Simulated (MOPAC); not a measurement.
**CH4N2O (urea): PM7-**

Aim: the adiabatic ionisation energy of CH4N2O (urea) at PM7-, from 2 runs. 

The results are computed with MOPAC 23.2.5.

## (1) The system as given

The species is CH4N2O (8 atoms), meant as a singlet with charge 0. As SMILES, `NC(N)=O`. All atoms were displaced at random from a relaxed shape. The run starts from this shape.

Bond lengths: N1–C2 1.378 Å, C2–N3 1.385 Å, C2–O4 1.211 Å, N1–H5 1.001 Å, N1–H6 1.020 Å, N3–H7 0.989 Å, N3–H8 1.030 Å. Angles: N1–C2–N3 115.4°, N1–C2–O4 121.8°, N3–C2–O4 122.6°, C2–N1–H5 114.8°, C2–N1–H6 118.3°, C2–N3–H7 117.7°, C2–N3–H8 117.6°, H5–N1–H6 117.0°, H7–N3–H8 118.4°.

## (2) A geometry optimisation at PM7-

Input file calc.mop:

```
PM7- CYCLES=300 GNORM=0.02 CHARGE=0 GRADIENTS PRECISE EF DISP AUX(PRECISION=6) THREADS=1


N     -0.114327     1.148861    -0.252011
C     -0.266565    -0.212705    -0.397941
N      0.339549    -0.986767     0.577792
O     -0.831446    -0.692938    -1.355475
H     -0.708404     1.702449    -0.837494
H      0.091376     1.515802     0.676685
H      0.432076    -1.955573     0.403727
H      1.034118    -0.529773     1.186449
```

Launch:

```sh
$ mopac calc.mop
```

calc.out:

```text
MOPAC v23.2.5
PM7- CALCULATION RESULTS
[...]
 *  GNORM      - EXIT WHEN GRADIENT NORM DROPS BELOW 0.020
[...]
           Empirical Formula: C H4 N2 O  =     8 atoms
      MOLECULAR POINT GROUP   :   C1
[...]
 CYCLE:     1 TIME:   0.008 TIME LEFT:  2.00D  GRAD.:    58.444 HEAT: -48.93198
[...]
 CYCLE:    30 TIME:   0.000 TIME LEFT:  2.00D  GRAD.:     0.019 HEAT: -51.09518
[...]
     SCF FIELD WAS ACHIEVED
[...]
                              SUM =        -51.09518 KCAL/MOL = FINAL HEAT OF FORMATION
          TOTAL ENERGY            =       -845.31586 EV
          ELECTRONIC ENERGY       =      -2436.80645 EV
          CORE-CORE REPULSION     =       1591.49059 EV
          COSMO AREA              =         90.29 SQUARE ANGSTROMS
          COSMO VOLUME            =         71.71 CUBIC ANGSTROMS
          GRADIENT NORM           =          0.01864          =       0.00659 PER ATOM
          IONIZATION POTENTIAL    =         10.434359 EV
          HOMO LUMO ENERGIES (EV) =        -10.434  1.476
          NO. OF FILLED LEVELS    =         12
          MOLECULAR WEIGHT        =         60.0554         POINT GROUP:  C2
[...]
                             CARTESIAN COORDINATES
   1    N       -0.167758883     1.167946929    -0.231563339
   2    C       -0.250964339    -0.210415830    -0.404100697
   3    N        0.348071351    -0.994739406     0.586731997
   4    O       -0.822899990    -0.704960946    -1.356246278
   5    H       -0.682691525     1.751733774    -0.862235420
   6    H        0.153890426     1.587613170     0.609429730
   7    H        0.408167787    -1.981261628     0.406398493
   8    H        1.049311705    -0.626610291     1.190557929
           Empirical Formula: C H4 N2 O  =     8 atoms
      MOLECULAR POINT GROUP   :   C2
[...]
              NET ATOMIC CHARGES AND DIPOLE CONTRIBUTIONS
  ATOM NO.   TYPE          CHARGE      No. of ELECS.   s-Pop       p-Pop
    1          N          -0.711095        5.7111     1.54434     4.16676
    2          C           0.723707        3.2763     1.02939     2.24690
    3          N          -0.703633        5.7036     1.56008     4.14355
    4          O          -0.544269        6.5443     1.88309     4.66117
    5          H           0.321264        0.6787     0.67874
    6          H           0.302093        0.6979     0.69791
    7          H           0.315797        0.6842     0.68420
    8          H           0.296136        0.7039     0.70386
 DIPOLE           X         Y         Z       TOTAL
 POINT-CHG.     1.957     1.594     2.812     3.779
 HYBRID         0.280     0.157     0.168     0.362
 SUM            2.237     1.751     2.980     4.117
[...]
 * JOB ENDED NORMALLY *
[...]
```

It took 0.06 s on 1 thread of Arm Neoverse V1, shared host.

Step by step:

```csv
step,energy from the first frame kept (eV),largest force (eV/Å)
0,0.0000,1.4084
2,-0.0520,0.9991
4,-0.0700,0.8402
6,-0.0789,0.6745
8,-0.0881,0.1767
10,-0.0910,0.1064
12,-0.0926,0.0465
14,-0.0931,0.0332
16,-0.0934,0.0325
18,-0.0937,0.0199
20,-0.0937,0.0143
22,-0.0938,0.0199
24,-0.0938,0.0036
26,-0.0938,0.0011
28,-0.0938,0.0005
29,-0.0938,0.0005
```

After the run. Bond lengths: N1–C2 1.392 Å, C2–N3 1.398 Å, C2–O4 1.216 Å, N1–H5 1.002 Å, N1–H6 0.993 Å, N3–H7 1.005 Å, N3–H8 0.996 Å. Angles: N1–C2–N3 116.2°, N1–C2–O4 121.9°, N3–C2–O4 121.9°, C2–N1–H5 117.9°, C2–N1–H6 122.9°, C2–N3–H7 116.7°, C2–N3–H8 121.6°, H5–N1–H6 116.9°, H7–N3–H8 115.4°.

## (3) The doublet cation: a structure relaxation at PM7-

Input file job.mop:

```
PM7- CHARGE=1 DOUBLET DISP GNORM=0.05 CYCLES=300 THREADS=1 AUX(PRECISION=6)
CH4N2O

N     -0.167759 +1     1.167947 +1    -0.231563 +1
C     -0.250964 +1    -0.210416 +1    -0.404101 +1
N      0.348071 +1    -0.994739 +1     0.586732 +1
O     -0.822900 +1    -0.704961 +1    -1.356246 +1
H     -0.682692 +1     1.751734 +1    -0.862235 +1
H      0.153890 +1     1.587613 +1     0.609430 +1
H      0.408168 +1    -1.981262 +1     0.406398 +1
H      1.049312 +1    -0.626610 +1     1.190558 +1
```

Launch:

```sh
$ mopac job.mop
```

job.out, shortened:

```text
MOPAC v23.2.5
PM7- CALCULATION RESULTS
[...]
 *  GNORM      - EXIT WHEN GRADIENT NORM DROPS BELOW 0.050
[...]
           Empirical Formula: C H4 N2 O  =     8 atoms
      MOLECULAR POINT GROUP   :   C2
[...]
 CYCLE:     1 TIME:   0.000 TIME LEFT:  2.00D  GRAD.:    63.341 HEAT:  178.3341
[...]
 CYCLE:    42 TIME:   0.000 TIME LEFT:  2.00D  GRAD.:     0.050 HEAT:  171.7248
[...]
     SCF FIELD WAS ACHIEVED
[...]
                              SUM =        171.72479 KCAL/MOL = FINAL HEAT OF FORMATION
          TOTAL ENERGY            =       -835.64674 EV
          ELECTRONIC ENERGY       =      -2413.44114 EV
          CORE-CORE REPULSION     =       1577.79441 EV
          COSMO AREA              =         91.15 SQUARE ANGSTROMS
          COSMO VOLUME            =         72.57 CUBIC ANGSTROMS
          GRADIENT NORM           =          0.04992          =       0.01765 PER ATOM
          IONIZATION POTENTIAL    =         16.168440 EV
          ALPHA SOMO LUMO (EV)    =        -16.482 -5.565
          BETA  SOMO LUMO (EV)    =        -16.168 -8.805
          NO. OF ALPHA ELECTRONS  =         12
          NO. OF BETA  ELECTRONS  =         11
          MOLECULAR WEIGHT        =         60.0554         POINT GROUP:  Cs
[...]
                             CARTESIAN COORDINATES
[...]
              NET ATOMIC CHARGES AND DIPOLE CONTRIBUTIONS
  ATOM NO.   TYPE          CHARGE      No. of ELECS.   s-Pop       p-Pop
    1          N          -0.116034        5.1160     1.58599     3.53004
    2          C           0.575580        3.4244     1.05143     2.37299
    3          N          -0.560663        5.5607     1.52231     4.03835
    4          O          -0.268325        6.2683     1.88771     4.38061
    5          H           0.343076        0.6569     0.65692
    6          H           0.317744        0.6823     0.68226
    7          H           0.369771        0.6302     0.63023
    8          H           0.338851        0.6611     0.66115
 DIPOLE           X         Y         Z       TOTAL
 POINT-CHG.     1.921     3.766     3.309     5.368
 HYBRID         0.179     0.428     0.315     0.561
 SUM            2.100     4.194     3.623     5.927
[...]
                    (S**2)  =    0.765514
[...]
 * JOB ENDED NORMALLY *
[...]
```

It took 0.1 s on 1 thread of Arm Neoverse V1, shared host.

Steps, from the record of the run:

```
step  energy from the first frame kept (eV)  largest force (eV/Å)
   0                                 0.0000                1.6467
   2                                -0.1658                1.4126
   4                                -0.2339                1.6850
   6                                -0.2611                0.9626
   8                                -0.2741                0.3474
  10                                -0.2782                0.0955
  12                                -0.2804                0.2137
  14                                -0.2818                0.1124
  16                                -0.2833                0.0415
  18                                -0.2841                0.0635
  20                                -0.2858                0.0506
  22                                -0.2864                0.0220
  24                                -0.2865                0.0113
  26                                -0.2865                0.0056
  28                                -0.2866                0.0040
  30                                -0.2866                0.0370
  32                                -0.2865                0.1072
  34                                -0.2866                0.0123
  36                                -0.2866                0.0053
  38                                -0.2866                0.0063
  40                                -0.2866                0.0027
  41                                -0.2866                0.0012
```

After the run. Bond lengths: N1–C2 1.501 Å, C2–N3 1.349 Å, C2–O4 1.199 Å, N1–H5 1.021 Å, N1–H6 1.007 Å, N3–H7 1.024 Å, N3–H8 1.006 Å. Angles: N1–C2–N3 114.7°, N1–C2–O4 114.3°, N3–C2–O4 131.0°, C2–N1–H5 117.4°, C2–N1–H6 125.2°, C2–N3–H7 118.4°, C2–N3–H8 125.9°, H5–N1–H6 117.4°, H7–N3–H8 115.7°.

## (4) Outcome

At PM7-:

```
                                                               quantity           value
                                   run 1, PM7-: total energy at the end    -31.06478 Eh
                                             run 1, PM7-: dipole moment          4.12 D
                                               run 1, PM7-: HOMO energy       -10.43 eV
                                               run 1, PM7-: LUMO energy         1.48 eV
                                             run 1, PM7-: HOMO–LUMO gap        11.91 eV
                                         run 1, PM7-: heat of formation  -51.1 kcal/mol
                                doublet cation: total energy at the end    -30.70945 Eh
                             doublet cation: HOMO energy (over α and β)       -16.17 eV
                             doublet cation: LUMO energy (over α and β)        -8.80 eV
                                      doublet cation: heat of formation  171.7 kcal/mol
                                                   doublet cation: ⟨S²⟩           0.766
adiabatic ionisation energy (to the doublet cation, no zero-point term)        9.662 eV
```

**Reading.** The adiabatic ionisation energy (to the doublet cation, no zero-point term) is 9.66 eV (223 kcal/mol). The optimisation (run 1, PM7-) took 29 steps and changed the energy by -0.094 eV. The optimisation (doublet cation) took 41 steps and changed the energy by -0.287 eV.
